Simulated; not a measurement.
A set of cells, compared by their volume per atom. All four are molecular crystals of fulvene (C₆H₆, an isomer of benzene), in different packings.

Cell A: HC (P-1), 24 atoms in the cell; this is a structure built by hand that this text hasn't matched to a measured one, k-point mesh 6×6×5 on the run's own vectors.
```xyz
24
Lattice="5.9846 -0.1021 -0.1391 0.1192 6.2055 -0.0300 0.3522 2.6337 6.5380" Properties=species:S:1:pos:R:3 pbc="T T T"
C      1.7297     6.6294     2.3559
C      1.7823     6.1850     3.6271
C      1.7774     4.7826     4.0682
C      1.8468     4.7734     5.4256
C      1.8973     6.1607     5.9113
C      1.8590     7.0043     4.8440
H      1.6192     1.4868     2.1514
H      1.6766     5.9329     1.5191
H      1.7275     3.9303     3.3975
H      1.8635     3.9001     6.0721
H      1.6031     3.8054     0.4222
H      1.8794     8.0895     4.8514
C      4.7263     2.1077     4.0130
C      4.6737     2.5521     2.7417
C      4.6786     3.9545     2.3007
C      4.6092     3.9637     0.9433
C      4.5587     2.5764     0.4575
C      4.5970     1.7328     1.5248
H      4.8368     7.2503     4.2174
H      4.7794     2.8042     4.8497
H      4.7285     4.8068     2.9713
H      4.5926     4.8370     0.2968
H      4.8529     4.9317     5.9467
H      4.5766     0.6476     1.5174
```

Cell B: HC (P2₁/c), 48 atoms in the cell; this is a structure built by hand that this text hasn't matched to a measured one, k-point mesh 3×6×5 on the run's own vectors.
```yaml
crystal:
  lattice:
    - [11.65491, 0.00000, 0.05576]
    - [0.00000, 5.37574, 0.00000]
    - [-0.37196, 0.00000, 7.74881]
  atoms:
    - { symbol: C, position: [0.89546, 0.35944, 0.83763] }
    - { symbol: C, position: [0.79444, 0.44113, 0.76789] }
    - { symbol: C, position: [0.77462, 0.66488, 0.66161] }
    - { symbol: C, position: [0.66045, 0.67801, 0.61942] }
    - { symbol: C, position: [0.60241, 0.46345, 0.69604] }
    - { symbol: C, position: [0.68166, 0.32240, 0.78445] }
    - { symbol: H, position: [0.90001, 0.19142, 0.91640] }
    - { symbol: H, position: [0.97516, 0.46032, 0.81880] }
    - { symbol: H, position: [0.84036, 0.79583, 0.62585] }
    - { symbol: H, position: [0.61814, 0.82310, 0.54235] }
    - { symbol: H, position: [0.51073, 0.42664, 0.68247] }
    - { symbol: H, position: [0.66868, 0.15147, 0.85548] }
    - { symbol: C, position: [0.10454, 0.64056, 0.16237] }
    - { symbol: C, position: [0.20556, 0.55887, 0.23211] }
    - { symbol: C, position: [0.22538, 0.33512, 0.33839] }
    - { symbol: C, position: [0.33955, 0.32199, 0.38058] }
    - { symbol: C, position: [0.39759, 0.53655, 0.30396] }
    - { symbol: C, position: [0.31834, 0.67760, 0.21555] }
    - { symbol: H, position: [0.09999, 0.80858, 0.08360] }
    - { symbol: H, position: [0.02484, 0.53968, 0.18120] }
    - { symbol: H, position: [0.15964, 0.20417, 0.37415] }
    - { symbol: H, position: [0.38186, 0.17690, 0.45765] }
    - { symbol: H, position: [0.48927, 0.57336, 0.31753] }
    - { symbol: H, position: [0.33132, 0.84853, 0.14452] }
    - { symbol: C, position: [0.10454, 0.85944, 0.66237] }
    - { symbol: C, position: [0.20556, 0.94113, 0.73211] }
    - { symbol: C, position: [0.22538, 0.16488, 0.83839] }
    - { symbol: C, position: [0.33955, 0.17801, 0.88058] }
    - { symbol: C, position: [0.39759, 0.96345, 0.80396] }
    - { symbol: C, position: [0.31834, 0.82240, 0.71555] }
    - { symbol: H, position: [0.09999, 0.69142, 0.58360] }
    - { symbol: H, position: [0.02484, 0.96032, 0.68120] }
    - { symbol: H, position: [0.15964, 0.29583, 0.87415] }
    - { symbol: H, position: [0.38186, 0.32310, 0.95765] }
    - { symbol: H, position: [0.48927, 0.92664, 0.81753] }
    - { symbol: H, position: [0.33132, 0.65147, 0.64452] }
    - { symbol: C, position: [0.89546, 0.14056, 0.33763] }
    - { symbol: C, position: [0.79444, 0.05887, 0.26789] }
    - { symbol: C, position: [0.77462, 0.83512, 0.16161] }
    - { symbol: C, position: [0.66045, 0.82199, 0.11942] }
    - { symbol: C, position: [0.60241, 0.03655, 0.19604] }
    - { symbol: C, position: [0.68166, 0.17760, 0.28445] }
    - { symbol: H, position: [0.90001, 0.30858, 0.41640] }
    - { symbol: H, position: [0.97516, 0.03968, 0.31880] }
    - { symbol: H, position: [0.84036, 0.70417, 0.12585] }
    - { symbol: H, position: [0.61814, 0.67690, 0.04235] }
    - { symbol: H, position: [0.51073, 0.07336, 0.18247] }
    - { symbol: H, position: [0.66868, 0.34853, 0.35548] }
```

Cell C: HC (P2₁2₁2₁), 48 atoms in the cell; this is a structure built by hand that this text hasn't matched to a measured one, k-point mesh 7×2×6 on the run's own vectors.
```xyz
48
Lattice="5.3808 0.0000 0.0000 0.0000 15.2366 0.0000 0.0000 0.0000 5.7757" Properties=species:S:1:pos:R:3 pbc="T T T"
C      0.5523    10.0533     0.7135
C      5.3022     9.6520     1.8347
C      0.3488     8.5786     2.7438
C      4.8079     8.4845     3.7398
C      3.7654     9.4980     3.5192
C      4.0524    10.1941     2.3871
H      0.1494    10.8506     0.0897
H      1.4873     9.5913     0.3969
H      1.2446     7.9819     2.6071
H      4.8010     7.7757     4.5635
H      2.9035     9.6444     4.1642
H      3.4861    11.0199     1.9664
C      2.1381     5.1832     3.6013
C      2.7690     5.5846     4.7226
C      2.3417     6.6579     5.6316
C      3.2634     6.7521     0.8520
C      4.3058     5.7385     0.6313
C      4.0188     5.0425     5.2749
H      2.5410     4.3860     2.9775
H      1.2031     5.6453     3.2848
H      1.4458     7.2546     5.4950
H      3.2703     7.4609     1.6757
H      5.1678     5.5922     1.2763
H      4.5851     4.2166     4.8543
C      3.2428    12.8015     5.0623
C      2.6118    13.2028     3.9410
C      3.0392    14.2762     3.0320
C      2.1175    14.3704     2.0359
C      1.0750    13.3568     2.2565
C      1.3620    12.6607     3.3887
H      2.8398    12.0043     5.6860
H      4.1777    13.2636     5.3788
H      3.9351    14.8729     3.1686
H      2.1105    15.0791     1.2122
H      0.2131    13.2104     1.6115
H      0.7957    11.8349     3.8093
C      4.8285     2.4351     2.1744
C      0.0786     2.0337     1.0532
C      5.0321     0.9604     0.1441
C      0.5730     0.8662     4.9238
C      1.6154     1.8798     5.1444
C      1.3284     2.5758     0.5008
H      5.2314     3.2323     2.7982
H      3.8935     1.9730     2.4909
H      4.1362     0.3637     0.2808
H      0.5799     0.1574     4.1001
H      2.4773     2.0261     4.4994
H      1.8947     3.4017     0.9215
```

Cell D: HC (Pna2₁), 48 atoms in the cell; this is a structure built by hand that this text hasn't matched to a measured one, k-point mesh 3×6×5 on the run's own vectors.
```
CELL_PARAMETERS angstrom
     10.91896     0.00000     0.00000
      0.00000     6.01990     0.00000
      0.00000     0.00000     7.30429
ATOMIC_POSITIONS crystal
  C  0.74864 0.10059 0.95054
  C  0.83325 0.94600 0.90728
  C  0.83555 0.71477 0.97263
  C  0.93832 0.61709 0.90474
  C  0.00556 0.77989 0.79335
  C  0.94291 0.97515 0.79265
  H  0.75360 0.26956 0.89763
  H  0.67282 0.06239 0.04229
  H  0.76579 0.64075 0.05923
  H  0.96756 0.44664 0.92769
  H  0.09210 0.74747 0.72510
  H  0.96867 0.12744 0.72259
  C  0.25136 0.89941 0.45054
  C  0.16675 0.05400 0.40728
  C  0.16445 0.28523 0.47263
  C  0.06168 0.38291 0.40474
  C  0.99444 0.22011 0.29335
  C  0.05709 0.02485 0.29265
  H  0.24640 0.73044 0.39763
  H  0.32718 0.93761 0.54229
  H  0.23421 0.35925 0.55923
  H  0.03244 0.55336 0.42769
  H  0.90790 0.25253 0.22510
  H  0.03133 0.87256 0.22259
  C  0.75136 0.60059 0.45054
  C  0.66675 0.44600 0.40728
  C  0.66445 0.21477 0.47263
  C  0.56168 0.11709 0.40474
  C  0.49444 0.27989 0.29335
  C  0.55709 0.47515 0.29265
  H  0.74640 0.76956 0.39763
  H  0.82718 0.56239 0.54229
  H  0.73421 0.14075 0.55923
  H  0.53244 0.94664 0.42769
  H  0.40790 0.24747 0.22510
  H  0.53133 0.62744 0.22259
  C  0.24864 0.39941 0.95054
  C  0.33325 0.55400 0.90728
  C  0.33555 0.78523 0.97263
  C  0.43832 0.88291 0.90474
  C  0.50556 0.72011 0.79335
  C  0.44291 0.52485 0.79265
  H  0.25360 0.23044 0.89763
  H  0.17282 0.43761 0.04229
  H  0.26579 0.85925 0.05923
  H  0.46756 0.05336 0.92769
  H  0.59210 0.75253 0.72510
  H  0.46867 0.37256 0.72259
```

Computed with an electronic-structure code (plane waves, PAW), the program's default PAW set. Each column's cells are at rest at that level. The structures are the rest points that the relaxations reached, not proven lowest. Larger cells are relaxed from a start prepared with the learned potential CHGNet, on a coarser mesh till forces fall under 0.03 eV/Å, which some starts already meet. The meshes named are those of the closing points.

Values (Å³):

| system | PBE+D3(BJ) | r2SCAN+D4 (own geometry) |
|---|---|---|
| A | 10.15 | 9.96 |
| B | 10.12 | 9.90 |
| C | 9.87 | 9.67 |
| D | 10.00 | 9.75 |

With PBE+D3(BJ) the value is lowest for C and highest for A. With r2SCAN+D4 (own geometry) the value is lowest for C and highest for A.

The program is a code for electronic structure.
